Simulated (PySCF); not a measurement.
Cartesian coordinates in Å; atom numbers follow the order of the lines, from 1:
```xyz
12

C    -1.8530    0.3741    0.2263
O    -0.7243    0.0524   -0.5273
C     0.4217   -0.1205    0.2370
C     1.5757   -0.3541   -0.7072
F     1.8149    0.7524   -1.4391
Cl    3.0305   -0.7694    0.2367
H    -1.7267    1.3298    0.7716
H    -2.7001    0.4740   -0.4656
H    -2.0943   -0.4131    0.9678
H     0.6559    0.7728    0.8512
H     0.3403   -0.9877    0.9222
H     1.3748   -1.1935   -1.3902
```

Geometry: PBE0-D3(BJ)/def2-SVP; GIAO absolute shieldings from PySCF 2.14.0 with density-fitted response routines, gas phase, non-relativistic, averaged over equivalent atoms.

At PBE0/pcSseg-1 (139 basis functions, 12 s wall time on 1 thread of an Arm Neoverse V2, shared host):
```json
{"atoms": "C4", "σ (ppm)": "79.3"}
{"atoms": "C3", "σ (ppm)": "105.7"}
{"atoms": "C1", "σ (ppm)": "125.2"}
{"atoms": "O2", "σ (ppm)": "312.5"}
{"atoms": "F5", "σ (ppm)": "330.1"}
{"atoms": "Cl6", "σ (ppm)": "738.1"}
{"atoms": "H12", "σ (ppm)": "25.30"}
{"atoms": "H10", "σ (ppm)": "27.93"}
{"atoms": "H7/H8/H9", "σ (ppm)": "27.93"}
{"atoms": "H11", "σ (ppm)": "28.12"}
```

Question: Predict the values at KT3/pcSseg-2 on the same geometry.

Answer: 
```
   atoms  σ at KT3/pcSseg-2  change
      C4               72.5    -6.8
      C3              100.7    -5.0
      C1              120.3    -4.9
      O2              290.0   -22.5
      F5              311.9   -18.2
     Cl6              722.5   -15.6
     H12              25.01   -0.29
     H10              27.90   -0.03
H7/H8/H9              27.96   +0.03
     H11              27.85   -0.27
```

The largest change is at O2 (ether oxygen). Cost: 307 basis functions, 50 s wall time on 1 thread of an Arm Neoverse V2, shared host. The order of the carbon signals is the same at both levels.

Carbons that carry Cl, above all several Cl atoms, come out too deshielded, partly because spin–orbit coupling is missing.
